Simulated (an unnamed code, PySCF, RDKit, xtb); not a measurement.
# Solving C2F−, step by step, part 2 of 2

Only the formula C2F− is given (charge -1). Aim: find the structure of lowest free energy at 600 K, then its properties.

xtb, the unnamed code and PySCF; isolated molecules. Earlier steps stand in the parts before.

## 14. Electronic excitations (TD-B3LYP/def2-SVPD)

An in-house driver calls PySCF's response routines at TD-B3LYP/def2-SVPD; it has no typed input.

Standard output:

```text
coarse grid: 3264 points
cycle   1  E = -175.6853601249  dE =  3.190e-01  |g| = 5.905e-01  |ddm| = 2.313e+00
cycle   2  E = -175.4285656695  dE =  2.568e-01  |g| = 1.067e+00  |ddm| = 5.432e+00
cycle   3  E = -175.7672609451  dE = -3.387e-01  |g| = 2.637e-01  |ddm| = 4.527e+00
cycle   4  E = -175.7835922376  dE = -1.633e-02  |g| = 3.602e-02  |ddm| = 2.220e-01
cycle   5  E = -175.7837278902  dE = -1.357e-04  |g| = 2.319e-02  |ddm| = 6.859e-02
cycle   6  E = -175.7838413527  dE = -1.135e-04  |g| = 3.482e-03  |ddm| = 2.794e-02
cycle   7  E = -175.7838443104  dE = -2.958e-06  |g| = 5.762e-04  |ddm| = 9.890e-03
final grid: 34024 points
cycle   8  E = -175.8113953368  dE = -6.976e-06  |g| = 2.209e-03  |ddm| = 2.545e-02
cycle   9  E = -175.8113935728  dE =  1.764e-06  |g| = 3.656e-03  |ddm| = 5.477e-03
cycle  10  E = -175.8113962789  dE = -2.706e-06  |g| = 5.976e-04  |ddm| = 3.030e-03
cycle  11  E = -175.8113963724  dE = -9.353e-08  |g| = 1.444e-04  |ddm| = 9.366e-04
cycle  12  E = -175.8113963765  dE = -4.106e-09  |g| = 3.324e-05  |ddm| = 1.536e-04
cycle  13  E = -175.8113963768  dE = -2.939e-10  |g| = 2.488e-06  |ddm| = 7.088e-05
converged SCF energy = -175.8113963768

Static polarisability (au): isotropic 33.086, principal 27.814 27.814 43.630

Singlet excitations
state   eV       nm        f      main configurations
  1   4.1620    297.9   0.02520   H->L 0.99
  2   4.1620    297.9   0.02520   H-1->L 0.99
  3   4.5355    273.4   0.01975   H-2->L 0.99
  4   6.5822    188.4   0.03934   H-1->L+1 0.89, H->L+1 0.10
  5   6.5822    188.4   0.03934   H->L+1 0.89, H-1->L+1 0.10
  6   6.9504    178.4   0.00000   H-1->L+5 0.42, H->L+4 0.42
  7   6.9746    177.8   0.00000   H->L+2 0.48, H-1->L+3 0.48
  8   6.9746    177.8   0.00000   H->L+3 0.48, H-1->L+2 0.48

Triplet excitations (Tamm-Dancoff, eV): 3.8714 3.8714 4.4502
```

The roots found:

```csv
excited state,energy (eV),strength
1,4.162,0.0252
2,4.162,0.0252
3,4.535,0.0198
4,6.582,0.0393
5,6.582,0.0393
6,6.950,0.0000
7,6.975,0.0000
8,6.975,0.0000
```

## 15. NMR shieldings (GIAO PBE0/pcSseg-1)

An in-house driver calls PySCF's response routines at GIAO PBE0/pcSseg-1; it has no typed input.

Standard output:

```text
coarse grid: 3264 points
cycle   1  E = -175.6089257031  dE =  3.267e-01  |g| = 5.862e-01  |ddm| = 1.698e+00
cycle   2  E = -175.4582265922  dE =  1.507e-01  |g| = 9.183e-01  |ddm| = 1.431e+00
cycle   3  E = -175.6844195402  dE = -2.262e-01  |g| = 2.442e-01  |ddm| = 8.678e-01
cycle   4  E = -175.6979559492  dE = -1.354e-02  |g| = 2.392e-02  |ddm| = 1.822e-01
cycle   5  E = -175.6979972967  dE = -4.135e-05  |g| = 1.859e-02  |ddm| = 2.329e-02
cycle   6  E = -175.6980617430  dE = -6.445e-05  |g| = 2.532e-03  |ddm| = 1.417e-02
cycle   7  E = -175.6980633347  dE = -1.592e-06  |g| = 4.063e-04  |ddm| = 2.502e-03
final grid: 34024 points
cycle   8  E = -175.7227401584  dE = -8.210e-06  |g| = 3.009e-03  |ddm| = 9.290e-03
cycle   9  E = -175.7227393394  dE =  8.190e-07  |g| = 3.949e-03  |ddm| = 6.531e-03
cycle  10  E = -175.7227422968  dE = -2.957e-06  |g| = 5.578e-04  |ddm| = 2.899e-03
cycle  11  E = -175.7227423446  dE = -4.778e-08  |g| = 1.596e-04  |ddm| = 4.585e-04
cycle  12  E = -175.7227423481  dE = -3.483e-09  |g| = 1.047e-04  |ddm| = 1.686e-04
cycle  13  E = -175.7227423509  dE = -2.814e-09  |g| = 4.545e-06  |ddm| = 7.572e-05
cycle  14  E = -175.7227423509  dE = -4.775e-12  |g| = 5.097e-07  |ddm| = 3.938e-06
converged SCF energy = -175.7227423509

GIAO shielding tensors (ppm)
atom      isotropic    diamagn.    paramagn.     s11        s22        s33       span
  0 C      131.168     269.874    -138.706     56.620     56.620    280.264    223.644
  1 C       77.808     261.854    -184.045    -27.868    -27.868    289.162    317.030
  2 F      381.577     477.696     -96.119    327.029    327.032    490.670    163.641
```

Isotropic shieldings, averaged over atoms that the bond graph makes equivalent (absolute, not shifts):

```csv
atoms,shielding (ppm)
C1,131.2
C2,77.8
F3,381.6
```

## 16. One electron fewer at the same geometry (PBE0/def2-TZVPD)

Input file input.yaml:

```yaml
crystal:
  periodic: [false, false, false]
  atoms:
    - {symbol: C, position_ang: [0.000000, 0.000000, -1.268391]}
    - {symbol: C, position_ang: [0.000000, 0.000000, -0.030447]}
    - {symbol: F, position_ang: [0.000000, 0.000000, 1.298837]}
basis:
  gaussian: {orbitals: def2-TZVPD}
magnetization: {spin_polarized: true, initial_magnetization: 1}
hamiltonian: {xc: {name: PBE0}}
```

The run is started by

```sh
$ dft run input.yaml --threads 2 --pin off --max-ram 4350MiB --events-out events.jsonl --progress --plain --runs-dir runs
```

Standard output:

```text
Warning: RAYON_NUM_THREADS=2 ignored (pool sized by the plan → 2); use --threads N
Functional definition: PBE0
  name "PBE0"
  parameter a = 0.25
  parameter kappa = 0.804
  parameter beta = 0.06672455060314922
  exchange = (1 - a)*pbe_x(kappa = kappa, mu = beta*pi^2/3) + a*exact_x
  correlation = pbe_c(beta = beta)
545 factors; their error is unknown
mean field evaluation 1: about -4777.9076 eV, gradient 2.5e1 eV
mean field evaluation 2: about -4765.2196 eV, gradient 5.3e1 eV
mean field evaluation 4: about -4780.8934 eV, gradient 4.2e0 eV
mean field evaluation 8: about -4780.9720 eV, gradient 6.0e-2 eV
mean field evaluation 16: about -4780.9876 eV, gradient 1.4e-4 eV
mean field evaluation 32: about -4780.9934 eV, gradient 1.9e-4 eV
mean field -4780.99343585 eV, -175.6982680939 hartree, gradient 6.5e-6 eV, S^2 0.765580; 4 other end points of the search recorded, 0 dependent functions left out
reference -4780.99346442 eV, -175.6982691437 hartree; 11, 10 occupied and 103, 104 virtual orbitals, 545 factors
Total energy: -4780.99346442 eV, -175.6982691437 hartree
```

Run time: 5.1 s. Hardware: 2 threads of Arm Neoverse V2, shared host.

Difference from the parent: 3.27 eV.

## 17. The triplet at the same geometry (PBE0/def2-TZVPD)

input.yaml: that of step 16 with these lines changed.

```diff
@@ -7,4 +7,9 @@
 basis:
-  gaussian: {orbitals: def2-TZVPD}
-magnetization: {spin_polarized: true, initial_magnetization: 1}
-hamiltonian: {xc: {name: PBE0}}
+  gaussian:
+    orbitals: def2-TZVPD
+total_charge: -1
+magnetization:
+  spin_polarized: true
+  initial_magnetization: 2
+hamiltonian:
+  xc: {name: PBE0}
```

The run is started by

```sh
$ dft run input.yaml --threads 2 --pin off --max-ram 4350MiB --events-out events.jsonl --progress --plain --runs-dir runs
```

Standard output (excerpt; [...] marks lines left out):

```text
Warning: RAYON_NUM_THREADS=2 ignored (pool sized by the plan → 2); use --threads N
Functional definition: PBE0
  name "PBE0"
[...]
545 factors; their error is unknown
[...]
a density is far from that of the atoms, so the factors are made again for it
769 factors; integrals over basis functions are off by at most 1.4e-3 eV
[...]
mean field -4780.40807996 eV, -175.6767566617 hartree, gradient 2.0e-5 eV, S^2 2.003645; 0 other end points of the search recorded, 0 dependent functions left out
reference -4780.40809977 eV, -175.6767573897 hartree; 12, 10 occupied and 102, 104 virtual orbitals, 769 factors
Total energy: -4780.40809977 eV, -175.6767573897 hartree
```

Run time: 4.5 s. Hardware: 2 threads of Arm Neoverse V2, shared host.

It lies 3.86 eV above the singlet.

## 18. Stability of the closed-shell solution (PBE0/def2-SVP)

Input file input.py:

```python
from pyscf import gto, dft

mol = gto.Mole()
mol.atom = [
    ('C', (0.000000, 0.000000, -1.268391)),
    ('C', (0.000000, 0.000000, -0.030447)),
    ('F', (0.000000, 0.000000, 1.298837)),
]
mol.spin = 0
mol.verbose = 3
mol.charge = -1
mol.basis = 'def2-svp'
mol.max_memory = 3100
mol.build()

mf = dft.RKS(mol)
mf.xc = 'pbe0'
mf = mf.density_fit(auxbasis='def2-universal-jkfit')
mf.grids.level = 3
mf.max_cycle = 100
mf.kernel()
if not mf.converged:
    mf = mf.newton().run(mf.mo_coeff, mf.mo_occ)

e_tot = mf.e_tot
print('E(%s) = %.9f' % ('PBE0', e_tot))
mo_i, mo_e, stable_i, stable_e = mf.stability(internal=True, external=True, return_status=True)
print('stable: internal', stable_i, 'external', stable_e)
```

The run is started by

```sh
$ OMP_NUM_THREADS=2 python input.py
```

Standard output:

```text
converged SCF energy = -175.59553198449
E(PBE0) = -175.595531984
<class 'pyscf.df.df_jk.DFRKS'> wavefunction is stable in the internal stability analysis
<class 'pyscf.df.df_jk.DFRKS'> wavefunction is stable in the real -> complex stability analysis
<class 'pyscf.df.df_jk.DFRKS'> wavefunction is stable in the RHF/RKS -> UHF/UKS stability analysis
stable: internal True external True
```

## 19. Results

What follows sums up all 2 parts.

| quantity | value |
| --- | --- |
| lowest structure found | [C-]#CF, singlet, C∞v |
| next finalist | [C][C][F] ‡, triplet, 53.3 kcal/mol higher in G |
| share at equilibrium, among the finalists | 100.0 % |
| funnel | 3 starts, 2 minima at GFN2-xTB, 3 screening runs, 2 relaxed, 2 ranked |
| harmonic wavenumbers, lowest and highest (PBE0-D4/def2-TZVPD) | 328 and 2097 cm⁻¹ |
| rotational constants, same geometry | 0.3408 cm⁻¹ |
| HOMO energy (PBE0/def2-TZVPD) | -0.78 eV |
| LUMO energy (PBE0/def2-TZVPD) | 4.29 eV |
| HOMO–LUMO gap (to an unbound level, set by the basis) (PBE0/def2-TZVPD) | 5.06 eV |
| lowest excitation (TD-B3LYP/def2-SVPD) | 4.16 eV (f = 0.025) |
| lowest triplet excitation, same level, Tamm-Dancoff | 3.87 eV |
| vertical detachment energy | 3.27 eV |
| vertical triplet less singlet | +3.86 eV |

`[C-]#CF` comes out lowest. The margin of 53.3 kcal/mol over the next finalist is beyond the usual error of the last level; it says nothing of structures that weren't ranked. r2SCAN-D4/def2-SVPD, PBE0-D4/def2-TZVPD, HF/def2-TZVPPD and MP2/def2-TZVPPD already put its bonding pattern lowest among the structures in one piece. A large T1 diagnostic among the finalists warns that one reference determinant may not suffice. It concerns: the finalist [C][C][F] ‡ (triplet). In an anion, excitations above the detachment energy lie in the continuum and hang on the basis, so they needn't be bound states. The search is not exhaustive (a finite list of starts, one conformer a finalist), so a lower isomer can't be ruled out.

‡ marks the bonded skeleton alone, with all bonds drawn single: no Lewis structure was assigned that passes a check against the bond lengths.
